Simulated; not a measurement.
# C2H3ClF2: geometry at several levels

The task, for C2H3ClF2: geometry at several levels.

Computed with an electronic-structure code (the levels named in each step, unless a step's input says otherwise).

## Step 1: The starting structure

Bond lengths: F2–C3 1.341 Å, C3–C4 1.320 Å, C4–F5 1.334 Å, Cl1–H6 1.278 Å, C3–H7 1.078 Å, C4–H8 1.079 Å. Angles: F2–C3–C4 123.5°, F2–C3–H7 112.8°, C4–C3–H7 123.7°, C3–C4–F5 123.8°, C3–C4–H8 122.9°, F5–C4–H8 113.3°.

As a file:

```xyz
8

Cl    0.2533   -0.3521   -2.8180
F     0.0821   -0.7614    0.4915
C    -0.1312    0.5404    0.7346
C    -0.2946    1.0384    1.9466
F    -0.2668    0.3042    3.0600
H     0.2611   -1.0356   -1.7385
H    -0.1519    1.1350   -0.1645
H    -0.4638    2.0879    2.1314
```

## Step 2: A rough first relaxation, PBE-D4/def2-SVP

This run stands in another session on the same molecule. It ended at:

```xyz
8

Cl    0.2372   -0.3315   -2.7124
F     0.0848   -0.7981    0.4504
C    -0.1248    0.5195    0.6787
C    -0.2879    1.0147    1.9146
F    -0.2587    0.2612    3.0173
H     0.2440   -0.9336   -1.5573
H    -0.1483    1.1346   -0.2340
H    -0.4581    2.0900    2.0859
```

## Step 3: Relaxation, r2SCAN-D4/def2-TZVPP

File input.yaml:

```yaml
crystal:
  periodic: [false, false, false]
  atoms:
    - { symbol: Cl, position_ang: [0.23720968, -0.33150976, -2.7124406] }
    - { symbol: F, position_ang: [0.08477364, -0.79810044, 0.45036294] }
    - { symbol: C, position_ang: [-0.12483422, 0.51950694, 0.6786823] }
    - { symbol: C, position_ang: [-0.28790152, 1.01465333, 1.91458079] }
    - { symbol: F, position_ang: [-0.25867496, 0.26115205, 3.01728331] }
    - { symbol: H, position_ang: [0.24403374, -0.93358423, -1.55726443] }
    - { symbol: H, position_ang: [-0.14834522, 1.13461415, -0.23395839] }
    - { symbol: H, position_ang: [-0.45808115, 2.09003797, 2.08593406] }
basis:
  gaussian: { orbitals: def2-TZVPP }
hamiltonian:
  xc: r2scan
  dispersion: d4
relax:
  f_tol: 0.002
  max_steps: 150
```

On the command line:

```sh
$ dft run input.yaml --threads 4 --pin off --max-ram 10240MiB --backend cpu --events-out ev --progress --plain --runs-dir out
```

Standard output:

```text
Warning: RAYON_NUM_THREADS=4 ignored (pool sized by the plan → 4); use --threads N
The last accepted step is kept in <dir> (removed where the run ends without a failure and the disk answers)
Engine: dft, x86_64-unknown-linux-gnu
Functional definition: r2SCAN
  parameter k0 = 0.174
  parameter k1 = 0.065
  parameter a1 = 4.9479
  exchange = r2scan_x(k0 = k0, k1 = k1, a1 = a1)
  correlation = r2scan_c
1143 factors; their error is unknown
mean field evaluation 1: about -20074.3136 eV, gradient 3.9e1 eV
mean field evaluation 2: about -20074.4045 eV, gradient 3.7e1 eV
mean field evaluation 4: about -20077.4650 eV, gradient 2.9e0 eV
mean field evaluation 8: about -20077.4797 eV, gradient 1.1e-1 eV
mean field evaluation 16: about -20077.4521 eV, gradient 9.0e-3 eV
mean field -20077.45206720 eV, -737.8327544838 hartree, gradient 1.9e-5 eV, S^2 0.000000; 0 other end points of the search recorded, 0 dependent functions left out
the calculation of the forces begins
reference -20077.45207634 eV, -737.8327548198 hartree; 25, 25 occupied and 183, 183 virtual orbitals, 1143 factors
relax step   1: F+E_penalty+E_count = -20077.48151180 eV  Δ(F+E_penalty+E_count) = +0.000e0 eV  max|allowed force component| = 8.372e-1 eV/Å  Δτ_max = 0.0000 Å  (33 SCF iters, accepted)
these checks for a lower state are left out or cut short: starts, cluster_reference, orbital_swaps, neighbouring_geometries, increment
1143 factors; their error is unknown
mean field -20077.47965421 eV, -737.8337682877 hartree, gradient 2.4e-5 eV, S^2 0.000000; 0 other end points of the search recorded, 0 dependent functions left out
the calculation of the forces begins
reference -20077.47966348 eV, -737.8337686284 hartree; 25, 25 occupied and 183, 183 virtual orbitals, 1143 factors
relax step   2: F+E_penalty+E_count = -20077.50843869 eV  Δ(F+E_penalty+E_count) = -2.693e-2 eV  max|allowed force component| = 5.713e-1 eV/Å  Δτ_max = 0.1884 Å  (33 SCF iters, accepted)
these checks for a lower state are left out or cut short: starts, cluster_reference, orbital_swaps, neighbouring_geometries, increment
1143 factors; their error is unknown
mean field evaluation 32: about -20077.4776 eV, gradient 4.2e-4 eV
mean field -20077.47761307 eV, -737.8336932774 hartree, gradient 2.3e-5 eV, S^2 0.000000; 0 other end points of the search recorded, 0 dependent functions left out
the calculation of the forces begins
reference -20077.47762230 eV, -737.8336936166 hartree; 25, 25 occupied and 183, 183 virtual orbitals, 1143 factors
relax step   3: F+E_penalty+E_count = -20077.50670015 eV  Δ(F+E_penalty+E_count) = +1.739e-3 eV  max|allowed force component| = 6.912e-1 eV/Å  Δτ_max = 0.0930 Å  (32 SCF iters, rejected (line search))
these checks for a lower state are left out or cut short: starts, cluster_reference, orbital_swaps, neighbouring_geometries, increment
1143 factors; their error is unknown
mean field -20077.48932125 eV, -737.8341235449 hartree, gradient 2.3e-5 eV, S^2 0.000000; 0 other end points of the search recorded, 0 dependent functions left out
the calculation of the forces begins
reference -20077.48933053 eV, -737.8341238861 hartree; 25, 25 occupied and 183, 183 virtual orbitals, 1143 factors
relax step   4: F+E_penalty+E_count = -20077.51809534 eV  Δ(F+E_penalty+E_count) = -9.657e-3 eV  max|allowed force component| = 1.412e-1 eV/Å  Δτ_max = 0.0405 Å  (34 SCF iters, accepted)
these checks for a lower state are left out or cut short: starts, cluster_reference, orbital_swaps, neighbouring_geometries, increment
1143 factors; their error is unknown
mean field -20077.49025192 eV, -737.8341577464 hartree, gradient 2.1e-5 eV, S^2 0.000000; 0 other end points of the search recorded, 0 dependent functions left out
the calculation of the forces begins
reference -20077.49026118 eV, -737.8341580868 hartree; 25, 25 occupied and 183, 183 virtual orbitals, 1143 factors
relax step   5: F+E_penalty+E_count = -20077.51913199 eV  Δ(F+E_penalty+E_count) = -1.037e-3 eV  max|allowed force component| = 4.583e-2 eV/Å  Δτ_max = 0.0293 Å  (34 SCF iters, accepted)
these checks for a lower state are left out or cut short: starts, cluster_reference, orbital_swaps, neighbouring_geometries, increment
1143 factors; their error is unknown
mean field -20077.49032895 eV, -737.8341605773 hartree, gradient 2.3e-5 eV, S^2 0.000000; 0 other end points of the search recorded, 0 dependent functions left out
the calculation of the forces begins
reference -20077.49033821 eV, -737.8341609174 hartree; 25, 25 occupied and 183, 183 virtual orbitals, 1143 factors
relax step   6: F+E_penalty+E_count = -20077.51925341 eV  Δ(F+E_penalty+E_count) = -1.214e-4 eV  max|allowed force component| = 4.071e-2 eV/Å  Δτ_max = 0.0135 Å  (35 SCF iters, accepted)
these checks for a lower state are left out or cut short: starts, cluster_reference, orbital_swaps, neighbouring_geometries, increment
1143 factors; their error is unknown
mean field -20077.49036980 eV, -737.8341620784 hartree, gradient 2.3e-5 eV, S^2 0.000000; 0 other end points of the search recorded, 0 dependent functions left out
the calculation of the forces begins
reference -20077.49037904 eV, -737.8341624181 hartree; 25, 25 occupied and 183, 183 virtual orbitals, 1143 factors
relax step   7: F+E_penalty+E_count = -20077.51931978 eV  Δ(F+E_penalty+E_count) = -6.637e-5 eV  max|allowed force component| = 2.043e-2 eV/Å  Δτ_max = 0.0093 Å  (35 SCF iters, accepted)
these checks for a lower state are left out or cut short: starts, cluster_reference, orbital_swaps, neighbouring_geometries, increment
1143 factors; their error is unknown
mean field evaluation 64: about -20077.5146 eV, gradient 5.1e-1 eV
mean field -20077.49036870 eV, -737.8341620381 hartree, gradient 2.3e-5 eV, S^2 0.000000; 0 other end points of the search recorded, 0 dependent functions left out
the calculation of the forces begins
reference -20077.49037795 eV, -737.8341623779 hartree; 25, 25 occupied and 183, 183 virtual orbitals, 1143 factors
relax step   8: F+E_penalty+E_count = -20077.51932079 eV  Δ(F+E_penalty+E_count) = -1.008e-6 eV  max|allowed force component| = 2.217e-2 eV/Å  Δτ_max = 0.0025 Å  (36 SCF iters, accepted)
these checks for a lower state are left out or cut short: starts, cluster_reference, orbital_swaps, neighbouring_geometries, increment
1143 factors; their error is unknown
mean field -20077.49038869 eV, -737.8341627727 hartree, gradient 2.3e-5 eV, S^2 0.000000; 0 other end points of the search recorded, 0 dependent functions left out
the calculation of the forces begins
reference -20077.49039793 eV, -737.8341631123 hartree; 25, 25 occupied and 183, 183 virtual orbitals, 1143 factors
relax step   9: F+E_penalty+E_count = -20077.51934037 eV  Δ(F+E_penalty+E_count) = -1.958e-5 eV  max|allowed force component| = 2.722e-3 eV/Å  Δτ_max = 0.0026 Å  (35 SCF iters, accepted)
these checks for a lower state are left out or cut short: starts, cluster_reference, orbital_swaps, neighbouring_geometries, increment
1143 factors; their error is unknown
mean field -20077.49038611 eV, -737.8341626777 hartree, gradient 2.3e-5 eV, S^2 0.000000; 0 other end points of the search recorded, 0 dependent functions left out
the calculation of the forces begins
reference -20077.49039535 eV, -737.8341630173 hartree; 25, 25 occupied and 183, 183 virtual orbitals, 1143 factors
relax step  10: F+E_penalty+E_count = -20077.51934145 eV  Δ(F+E_penalty+E_count) = -1.079e-6 eV  max|allowed force component| = 1.518e-3 eV/Å  Δτ_max = 0.0018 Å  (35 SCF iters, accepted)
1143 factors; their error is unknown
mean field evaluation 96: about -20077.5139 eV, gradient 6.9e-1 eV
mean field -20077.49038611 eV, -737.8341626777 hartree, gradient 2.3e-5 eV, S^2 0.000000; 1 other end points of the search recorded, 0 dependent functions left out
the calculation of the forces begins
reference -20077.49039535 eV, -737.8341630173 hartree; 25, 25 occupied and 183, 183 virtual orbitals, 1143 factors
Total energy: -20077.51935069 eV, -737.8352271066 hartree
Atom 0 at     0.260006    -0.444728    -2.791889 Å, force    -0.000019     0.000112    -0.000033 eV/Å
Atom 1 at     0.073710    -0.729456     0.451530 Å, force     0.000146     0.000215     0.000042 eV/Å
Atom 2 at    -0.135562     0.579352     0.700009 Å, force    -0.000172    -0.000841    -0.001248 eV/Å
Atom 3 at    -0.291448     1.030232     1.933375 Å, force    -0.000024     0.000506    -0.000510 eV/Å
Atom 4 at    -0.251314     0.224072     2.997554 Å, force    -0.000084    -0.000483     0.001518 eV/Å
Atom 5 at     0.255585    -0.979295    -1.624894 Å, force     0.000049    -0.000084     0.000010 eV/Å
Atom 6 at    -0.162287     1.202592    -0.182378 Å, force    -0.000008     0.000293     0.000118 eV/Å
Atom 7 at    -0.460509     2.074000     2.159874 Å, force     0.000112     0.000283     0.000102 eV/Å
Dipole moment:    -0.061236     0.351470     0.144292 e Å
```

Wall time 20 s (4 threads of Intel Xeon Platinum 8488C (Sapphire Rapids), shared host); peak memory 0.44 GiB.

Step by step:

```csv
step,E - E(step 1) (eV),largest force component (eV/Å)
1,0.0000,0.8372
2,-0.0269,0.5713
3,-0.0252,0.6912
4,-0.0366,0.1412
5,-0.0376,0.0458
6,-0.0377,0.0407
7,-0.0378,0.0204
8,-0.0378,0.0222
9,-0.0378,0.0027
10,-0.0378,0.0015
```

Step 1 is the start. Step 3 was tried and not accepted.

Before: Bond lengths: F2–C3 1.354 Å, C3–C4 1.341 Å, C4–F5 1.336 Å, Cl1–H6 1.303 Å, C3–H7 1.101 Å, C4–H8 1.102 Å. Angles: F2–C3–C4 122.2°, F2–C3–H7 114.0°, C4–C3–H7 123.7°, C3–C4–F5 123.3°, C3–C4–H8 121.5°, F5–C4–H8 115.2°.

After: Bond lengths: F2–C3 1.349 Å, C3–C4 1.322 Å, C4–F5 1.336 Å, Cl1–H6 1.284 Å, C3–H7 1.081 Å, C4–H8 1.081 Å. Angles: F2–C3–C4 121.4°, F2–C3–H7 114.4°, C4–C3–H7 124.2°, C3–C4–F5 122.3°, C3–C4–H8 122.9°, F5–C4–H8 114.9°.

[end of part 1 of 2]
